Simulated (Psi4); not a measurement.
# UB2PLYP/def2-SVPD (density fitting for correlation) run of SiNH4O (SMILES [O]N[SiH3])

What is the vertical ionisation energy of SiNH4O at UB2PLYP/def2-SVPD (density fitting for correlation)? 

The calculation is run with Psi4 1.11.

2 further runs of the same task are left out: 2 set aside as unsound or not needed.

### 1 The molecule

SiNH4O: 7 atoms, total charge 0, spin state doublet. As SMILES, `[O]N[SiH3]`. Geometry: relaxed at GFN2-xTB.

Bond lengths: O1–N2 1.283 Å, N2–Si3 1.756 Å, N2–H4 1.022 Å, Si3–H5 1.462 Å, Si3–H6 1.460 Å, Si3–H7 1.460 Å. Angles: O1–N2–Si3 120.5°, O1–N2–H4 114.4°, Si3–N2–H4 125.1°, N2–Si3–H5 101.4°, N2–Si3–H6 107.6°, N2–Si3–H7 107.6°, H5–Si3–H6 113.9°, H5–Si3–H7 113.9°, H6–Si3–H7 111.5°.

### 2 The energy at UB2PLYP/def2-SVPD (density fitting for correlation)

h4nosi.xyz reads:

```xyz
7
H4NOSi
O     -0.319550    -1.681360     0.963970
N     -0.466220    -0.878510    -0.025620
Si     0.335030     0.684380    -0.030540
H     -1.070320    -1.232130    -0.770820
H     -0.101510     1.229980    -1.314450
H     -0.150000     1.433580     1.125080
H      1.772560     0.444060     0.052370
```

h4nosi_ase.py reads:

```python
import numpy as np
from ase.calculators.psi4 import Psi4
from ase.io import read

mol = read('h4nosi.xyz')
calc = Psi4(atoms=mol, method='b2plyp', basis='def2-SVPD', memory='1600MB', num_threads=1, charge=0, multiplicity=2, label='h4nosi', reference='uks')
calc.psi4.set_options({'puream': True, 'e_convergence': 1e-09, 'd_convergence': 1e-08, 'scf_type': 'pk', 'dft_radial_points': 99, 'dft_spherical_points': 590, 'num_frozen_docc': 7, 'maxiter': 200})
mol.calc = calc

print(f'energy: {mol.get_potential_energy():.6f} eV')
```

Launch:

```bash
python h4nosi_ase.py
```

h4nosi.dat:

```text
[...]
  Running in c1 symmetry.
[...]
  Nuclear repulsion =  108.348355561687896
[...]
  Multiplicity = 2
[...]
  Nalpha       = 17
  Nbeta        = 16
[...]
    Number of basis functions: 99
[...]
   @UKS iter   1:  -421.13402124544695   -4.75617e-01   4.04249e-03 ADIIS/DIIS
[...]
   @UKS iter  14:  -421.21996976537127   -2.04636e-12   4.51209e-09 DIIS
[...]
   @S^2 Observed:                7.591395734E-01
[...]
    Orbital Energies [Eh]
    ---------------------
    Alpha Occupied:
       1A    -67.255775     2A    -19.771841     3A    -14.924757
       4A     -5.664861     5A     -3.923409     6A     -3.921827
       7A     -3.921390     8A     -1.242907     9A     -0.882634
      10A     -0.671273    11A     -0.585616    12A     -0.556502
      13A     -0.524996    14A     -0.433326    15A     -0.430511
      16A     -0.358221    17A     -0.306922
    Alpha Virtual:
      18A      0.034158    19A      0.045346    20A      0.081197
      21A      0.085224    22A      0.093654    23A      0.117972
      24A      0.145011    25A      0.148553    26A      0.159482
[...]
  @UKS Final Energy:  -421.21996976537127
   => Energetics <=
    Nuclear Repulsion Energy =            108.3483555616878959
    One-Electron Energy =                -796.0443380930877311
    Two-Electron Energy =                 284.5700549917637545
    DFT Exchange-Correlation Energy =     -18.0940422257351727
    Empirical Dispersion Energy =           0.0000000000000000
    VV10 Nonlocal Energy =                  0.0000000000000000
    Total Energy =                       -421.2199697653712747
[...]
 Multipole Moments:
 ------------------------------------------------------------------------------------
     Multipole            Electronic (a.u.)      Nuclear  (a.u.)        Total (a.u.)
 ------------------------------------------------------------------------------------
 L = 1.  Multiply by 2.5417464519 to convert [e a0] to [Debye]
 Dipole X            :         -0.6178454            0.5399628           -0.0778826
 Dipole Y            :         -2.1089272            2.8726710            0.7637438
 Dipole Z            :          0.8228248           -1.6558487           -0.8330239
 Magnitude           :                                                    1.1328279
[...]
```

Standard output:

```text
energy: -11466.105120 eV
```

It took 22 s on 1 thread of Intel Xeon Platinum 8488C (Sapphire Rapids), shared host; peak memory 0.76 GiB.

### 3 The singlet cation at the same level

h4nosi.xyz is that of step 2.

run.py reads:

```python
import psi4

psi4.set_memory('1600 MB')
psi4.set_num_threads(1)
psi4.core.set_output_file('psi4.out', False)

with open('h4nosi.xyz') as f:
    atoms = ''.join(f.readlines()[2:])
geom = psi4.geometry('1 1\n' + atoms + 'symmetry c1')

options = {'basis': 'def2-SVPD', 'puream': True, 'e_convergence': 1e-09, 'd_convergence': 1e-08, 'scf_type': 'pk', 'dft_radial_points': 99, 'dft_spherical_points': 590, 'num_frozen_docc': 7}
psi4.set_options(options)

E = psi4.energy('b2plyp')
print(f'b2plyp energy: {E:.10f} Eh')
```

Launch:

```bash
python run.py
```

psi4.out:

```text
[...]
  Running in c1 symmetry.
[...]
  Nuclear repulsion =  108.348355561687896
[...]
  Multiplicity = 1
[...]
  Nalpha       = 16
  Nbeta        = 16
[...]
    Number of basis functions: 99
[...]
   @RKS iter   1:  -420.83419655729841   -1.75792e-01   2.79062e-03 DIIS/ADIIS
[...]
   @RKS iter  11:  -420.87615753794108   -1.64277e-11   4.81650e-09 DIIS
[...]
    Orbital Energies [Eh]
    ---------------------
    Doubly Occupied:
       1A    -67.477795     2A    -20.147021     3A    -15.305393
       4A     -5.890151     5A     -4.150276     6A     -4.145498
       7A     -4.145432     8A     -1.571910     9A     -1.190668
      10A     -0.973647    11A     -0.895482    12A     -0.807044
      13A     -0.780997    14A     -0.679707    15A     -0.637968
      16A     -0.633830
[...]
  @RKS Final Energy:  -420.87615753794108
   => Energetics <=
    Nuclear Repulsion Energy =            108.3483555616878959
    One-Electron Energy =                -786.7509132486243288
    Two-Electron Energy =                 275.4290104230692009
    DFT Exchange-Correlation Energy =     -17.9026102740738224
    Empirical Dispersion Energy =           0.0000000000000000
    VV10 Nonlocal Energy =                  0.0000000000000000
    Total Energy =                       -420.8761575379410829
[...]
 Multipole Moments:
 ------------------------------------------------------------------------------------
     Multipole            Electronic (a.u.)      Nuclear  (a.u.)        Total (a.u.)
 ------------------------------------------------------------------------------------
 L = 1.  Multiply by 2.5417464519 to convert [e a0] to [Debye]
 Dipole X            :         -0.9304693            0.5399628           -0.3905065
 Dipole Y            :         -2.7700120            2.8726710            0.1026590
 Dipole Z            :          0.8739258           -1.6558487           -0.7819229
 Magnitude           :                                                    0.8800214
[...]
```

The script printed:

```text
b2plyp energy: -421.0403559554 Eh
```

Run time: 12 s. Hardware: 1 thread of Intel Xeon Platinum 8488C (Sapphire Rapids), shared host; peak memory 0.74 GiB.

### 4 Results

At UB2PLYP/def2-SVPD (density fitting for correlation), 7 core orbitals frozen:

| quantity | value |
| --- | --- |
| doublet SiNH4O: total energy | -421.37159 Eh |
| doublet SiNH4O: HOMO energy (SCF part's orbitals) (highest over α and β) | -8.35 eV |
| doublet SiNH4O: LUMO energy (SCF part's orbitals) (lowest over α and β) | -0.18 eV |
| doublet SiNH4O: ⟨S²⟩ | 0.759 |
| singlet cation: total energy | -421.04036 Eh |
| singlet cation: HOMO energy (SCF part's orbitals) | -17.25 eV |
| singlet cation: LUMO energy (SCF part's orbitals) | -10.25 eV |
| singlet cation: HOMO–LUMO gap (SCF part's orbitals) | 6.99 eV |
| vertical ionisation energy (to the singlet cation) | 9.013 eV |

**Reading.** The vertical ionisation energy comes to 9.01 eV (870 kJ/mol). Only the singlet of the ionised species was computed; a triplet could lie lower.
